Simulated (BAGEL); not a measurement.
# FCI/STO-3G (density fitting with cc-pvqz-jkfit) run of AlH (SMILES [AlH])

What is the vertical ionisation energy of AlH at FCI/STO-3G (density fitting with cc-pvqz-jkfit)? 

The calculation is run with BAGEL 1.2.2.

4 further runs of the same task are left out: 4 set aside as unsound or not needed.

## Step 1: The system as given

AlH has 2 atoms, charge 0, and is taken as a singlet. As SMILES, `[AlH]`. The shape is that of a PBE0-D4/def2-TZVP optimisation.

Bond lengths: Al1–H2 1.665 Å.

## Step 2: The energy at FCI/STO-3G (density fitting with cc-pvqz-jkfit)

Contents of input.json:

```json
{ "bagel" : [

{
  "title" : "molecule",
  "basis" : "sto-3g",
  "df_basis" : "cc-pvqz-jkfit",
  "angstrom" : true,
  "geometry" : [
    { "atom" : "Al", "xyz" : [       0.000000,       0.000000,      -0.025640 ] },
    { "atom" : "H", "xyz" : [       0.000000,       0.000000,       1.639110 ] }
  ]
},

{ "title" : "hf" },

{ "title" : "fci", "nstate" : 1, "ncore" : 5 }

]}
```

On the command line:

```
BAGEL_NUM_THREADS=1 BAGEL input.json > input.out
```

Standard output:

```text
* using 1 threads per process

  ===============================================================
  ===============================================================

  *** Geometry ***

  { "atom" : "Al", "xyz" : [      0.000000,      0.000000,     -0.048453 ] },
  { "atom" : "H", "xyz" : [      0.000000,      0.000000,      3.097469 ] },

  Number of auxiliary basis functions:      199

  Since a DF basis is specified, we compute 2- and 3-index integrals:
    o Being stored without compression. Storage requirement is 0.000 GB

  Number of basis functions:       10
  Number of electrons      :       14

    * METHOD: MOLECULE                             0.02

  *** RHF ***

  === Nuclear Repulsion ===
     4.1323344278

      * DIIS with orbital gradients will be used.

  === RHF iteration (sto-3g) ===
      0       -239.47037270          0.01825760           0.00
      1       -239.49443982          0.00259768           0.00
      2       -239.49479936          0.00041841           0.00
      3       -239.49481342          0.00005827           0.00
      4       -239.49481365          0.00000186           0.00
      5       -239.49481365          0.00000006           0.00
      6       -239.49481365          0.00000000           0.00
    * SCF iteration converged.

    * Permanent dipole moment:
           (    0.000000,     0.000000,     0.514455) a.u.

    * METHOD: HF                                   0.03

  ---------------------------
        FCI calculation
  ---------------------------

  Performs exactly the same way as Knowles & Handy 1984 CPL

  o alpha-beta strings
      length:            20
  o size of the space
      determinant space:  100
      spin-adapted space: 50

  o single displacement lists (alpha)
      length:            80
  o single displacement lists (beta)
      length:            80

     guess   0:   closed 11...                open .....

  === FCI iteration ===

      0  0      -239.49481365     1.97e-02      0.00
      1  0      -239.53673650     5.05e-03      0.00
      2  0      -239.53873481     1.06e-03      0.00
      3  0      -239.53882464     2.37e-04      0.00
      4  0      -239.53882996     5.33e-05      0.00
      5  0      -239.53883024     7.03e-06      0.00
      6  0      -239.53883025     1.23e-06      0.00
      7  0      -239.53883025     1.51e-07      0.00
      8  0      -239.53883025     1.31e-08      0.00
      9  0      -239.53883025     1.03e-09      0.00
     10  0 *    -239.53883025     3.50e-11      0.00

     * ci vector, state   0, <S^2> = 0.0000
       22...     0.9721829929
       2...2    -0.0945749298
       2..2.    -0.0879097535
       2.2..    -0.0879097535
       ba.2.    -0.0634527812
       ab.2.    -0.0634527812
       ba2..    -0.0634527812
       ab2..    -0.0634527812
       .2.2.    -0.0564125296
       .22..    -0.0564125296
       .2..2    -0.0545412925

    * METHOD: FCI                                  0.00

  ===============================================================
```

It took 0.2 s on 1 thread of Arm Neoverse V2, shared host.

## Step 3: The doublet cation at the same level

Contents of input.json:

```json
{ "bagel": [

{
  "title": "molecule",
  "basis": "sto-3g",
  "df_basis": "cc-pvqz-jkfit",
  "angstrom": true,
  "geometry": [
    { "atom": "Al", "xyz": [       0.000000,       0.000000,      -0.025640 ] },
    { "atom": "H", "xyz": [       0.000000,       0.000000,       1.639110 ] }
  ]
},

{
  "title": "hf",
  "charge": 2
},

{
  "title": "fci",
  "nstate": 1,
  "charge": 1,
  "ncore": 5,
  "nspin": 1
}

]}
```

On the command line:

```
BAGEL_NUM_THREADS=1 BAGEL input.json > input.out
```

Standard output:

```text
* using 1 threads per process

  ===============================================================
  ===============================================================

  *** Geometry ***

  { "atom" : "Al", "xyz" : [      0.000000,      0.000000,     -0.048453 ] },
  { "atom" : "H", "xyz" : [      0.000000,      0.000000,      3.097469 ] },

  Number of auxiliary basis functions:      199

  Since a DF basis is specified, we compute 2- and 3-index integrals:
    o Being stored without compression. Storage requirement is 0.000 GB

  Number of basis functions:       10
  Number of electrons      :       14

    * METHOD: MOLECULE                             0.02

  *** RHF ***

  === Nuclear Repulsion ===
     4.1323344278

      * DIIS with orbital gradients will be used.

  === RHF iteration (sto-3g) ===
      0       -238.80321486          0.02768800           0.00
      1       -238.81631858          0.00368575           0.00
      2       -238.81700179          0.00098070           0.00
      3       -238.81705590          0.00003871           0.00
      4       -238.81705594          0.00000185           0.00
      5       -238.81705594          0.00000009           0.00
      6       -238.81705594          0.00000001           0.00
      7       -238.81705594          0.00000000           0.00
    * SCF iteration converged.

    * Permanent dipole moment:
           (    0.000000,     0.000000,     0.549367) a.u.

    * METHOD: HF                                   0.02

  ---------------------------
        FCI calculation
  ---------------------------

  Performs exactly the same way as Knowles & Handy 1984 CPL

  o alpha-beta strings
      length:            15
  o size of the space
      determinant space:  50
      spin-adapted space: 40

  o single displacement lists (alpha)
      length:            80
  o single displacement lists (beta)
      length:            25

     guess   0:   closed 1....                open .1...

  === FCI iteration ===

      0  0      -239.36173030     2.71e-02      0.00
      1  0      -239.40184138     7.50e-03      0.00
      2  0      -239.40534219     2.54e-03      0.00
      3  0      -239.40579981     8.07e-04      0.00
      4  0      -239.40584380     1.59e-04      0.00
      5  0      -239.40584510     1.74e-05      0.00
      6  0      -239.40584512     1.57e-06      0.00
      7  0      -239.40584512     1.67e-07      0.00
      8  0      -239.40584512     1.58e-08      0.00
      9  0      -239.40584512     3.94e-10      0.00
     10  0 *    -239.40584512     1.46e-15      0.00

     * ci vector, state   0, <S^2> = 0.7500
       2a...     0.9696927063
       ab..a    -0.1291555719
       ba..a    -0.0940150383
       .a..2     0.0784559092
       a..2.    -0.0726664967
       a.2..    -0.0726664967
       .a.2.     0.0617264752
       .a2..     0.0617264752
       a2...     0.0568176461

    * METHOD: FCI                                  0.00

  ===============================================================
```

Run time: 0.2 s. Hardware: 1 thread of Arm Neoverse V2, shared host.

## Step 4: Results

At FCI/STO-3G (density fitting with cc-pvqz-jkfit), 5 core orbitals frozen:

```
                                          quantity          value
                         singlet AlH: total energy  -239.53883 Eh
                      doublet cation: total energy  -239.40585 Eh
vertical ionisation energy (to the doublet cation)       3.619 eV
```

**Reading.** The vertical ionisation energy comes to 3.62 eV (83 kcal/mol). In a minimal basis such a difference can be off by several eV, whatever the method.
